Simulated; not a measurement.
Input file:

```yaml
crystal:
  periodic: [false, false, false]
  atoms:
    - {symbol: N, position_ang: [0.000000, 0.000000, 0.000000]}
    - {symbol: S, position_ang: [0.000000, 0.000000, 5.166000]}
basis:
  gaussian: {orbitals: cc-pVDZ}
magnetization: {spin_polarized: false, initial_magnetization: 1}
correlation: {method: ccsdt_q, electrons: outside_noble_gas}
```

```sh
$ dft run in.yaml --threads 1 --pin off --events-out ev --progress --plain --max-ram 2393MiB
```

The program prints:

```
524 factors; integrals over basis functions are off by at most 3.1e-8 eV
mean field evaluation 1: about -12248.7923 eV, gradient 4.7e1 eV
mean field evaluation 2: about -12248.7923 eV, gradient 4.7e1 eV
mean field evaluation 4: about -12171.1701 eV, gradient 1.3e2 eV
mean field evaluation 8: about -12290.2727 eV, gradient 2.4e0 eV
mean field evaluation 16: about -12290.3438 eV, gradient 3.9e-6 eV
mean field evaluation 32: about -12290.3243 eV, gradient 1.5e0 eV
mean field evaluation 64: about -12290.3438 eV, gradient 8.3e-3 eV
mean field evaluation 96: about -12290.3384 eV, gradient 1.3e-2 eV
mean field evaluation 128: about -12290.3297 eV, gradient 1.6e-3 eV
mean field evaluation 160: about -12290.3340 eV, gradient 1.4e-1 eV
...
mean field -12290.34379758 eV, -451.6618038667 hartree, gradient 3.9e-6 eV, S^2 0.750000; 27 other end points of the search recorded, 0 dependent functions left out
...
determinant -12290.34379758 eV, -451.6618038667 hartree, with singles and doubles -12296.95600851 eV, -451.9047981366 hartree
determinant -12290.33840927 eV, -451.6616058502 hartree, with singles and doubles -12296.95639919 eV, -451.9048124939 hartree
determinant -12290.33630596 eV, -451.6615285549 hartree, with singles and doubles -12296.95510602 eV, -451.9047649705 hartree
determinant -12290.33363231 eV, -451.6614303002 hartree, with singles and doubles -12296.95459218 eV, -451.9047460874 hartree
determinant -12290.33096288 eV, -451.6613322004 hartree, with singles and doubles -12296.95256819 eV, -451.9046717072 hartree
determinant -12290.32965612 eV, -451.6612841777 hartree, with singles and doubles -12296.95218024 eV, -451.9046574501 hartree
determinant -12290.32629861 eV, -451.6611607915 hartree, with singles and doubles -12296.95017471 eV, -451.9045837483 hartree
determinant -12290.32442575 eV, -451.6610919650 hartree, with singles and doubles -12296.94904764 eV, -451.9045423295 hartree
determinant -12290.31967234 eV, -451.6609172807 hartree, with singles and doubles -12296.94608428 eV, -451.9044334280 hartree
determinant -12281.89684044 eV, -451.3513839174 hartree, with singles and doubles -12295.29418999 eV, -451.8437274323 hartree
determinant -12290.34379758 eV, -451.6618038667 hartree, with singles and doubles -12297.04218856 eV, -451.9079651949 hartree
determinant -12290.33840927 eV, -451.6616058502 hartree, with singles and doubles -12297.04001701 eV, -451.9078853919 hartree
determinant -12290.33630596 eV, -451.6615285549 hartree, with singles and doubles -12297.03908354 eV, -451.9078510875 hartree
determinant -12290.33363231 eV, -451.6614303002 hartree, with singles and doubles -12297.03813318 eV, -451.9078161624 hartree
determinant -12290.33096288 eV, -451.6613322004 hartree, with singles and doubles -12297.03676173 eV, -451.9077657628 hartree
determinant -12290.32965612 eV, -451.6612841777 hartree, with singles and doubles -12297.03649446 eV, -451.9077559406 hartree
determinant -12290.32629861 eV, -451.6611607915 hartree, with singles and doubles -12297.03497168 eV, -451.9076999796 hartree
determinant -12290.32442575 eV, -451.6610919650 hartree, with singles and doubles -12297.03426924 eV, -451.9076741654 hartree
determinant -12290.31967234 eV, -451.6609172807 hartree, with singles and doubles -12297.03235675 eV, -451.9076038825 hartree
determinant -12281.89684044 eV, -451.3513839174 hartree, with singles and doubles -12301.64362230 eV, -452.0770647661 hartree
unrestricted determinant -12296.49681170 eV, -451.8879229651 hartree, S^2 2.7609
6 core orbitals not correlated: weight in the atoms' cores, before any rotation towards them, 1.000 or more for the frozen orbitals, at most 0.000 for the correlated occupied ones
reference -12281.89684044 eV, -451.3513839174 hartree; 6, 5 occupied and 20, 21 virtual orbitals, 524 factors
second order -38.60203511 eV of doubles, -0.14682563 eV of singles
...
cycle  32  -19.80920392 eV  change    2.8e-6 eV  update   1.9e-6
cycle  33  -19.80920359 eV  change    3.3e-7 eV  update   1.5e-6
cycle  34  -19.80920135 eV  change    2.2e-6 eV  update   1.2e-6
cycle  35  -19.80919818 eV  change    3.2e-6 eV  update   9.8e-7
cycle  36  -19.80919901 eV  change   -8.3e-7 eV  update   9.3e-7
cycle  37  -19.80920149 eV  change   -2.5e-6 eV  update   6.5e-7
cycle  38  -19.80919987 eV  change    1.6e-6 eV  update   5.3e-7
cycle  39  -19.80920130 eV  change   -1.4e-6 eV  update   1.8e-7
cycle  40  -19.80920051 eV  change    7.8e-7 eV  update   1.1e-7
cycle  41  -19.80920050 eV  change    1.5e-8 eV  update   8.7e-8
perturbative correction -0.01863651 eV, -0.0006848790 hartree
WARN: the results are in doubt because among natural orbitals full CI differs from the method by -0.356 eV
Total energy: -12301.72467744 eV, -452.0800434876 hartree
In doubt: among natural orbitals full CI differs from the method by -0.356 eV
```

The determinant lies 8.45 eV above the lowest one of its kind in the log. The T1 diagnostic is 0.428, too large for the energy to be relied on.

Ran on 1 thread of Intel Xeon Platinum 8488C, shared host: 25 s wall, 0.23 GiB peak host memory.
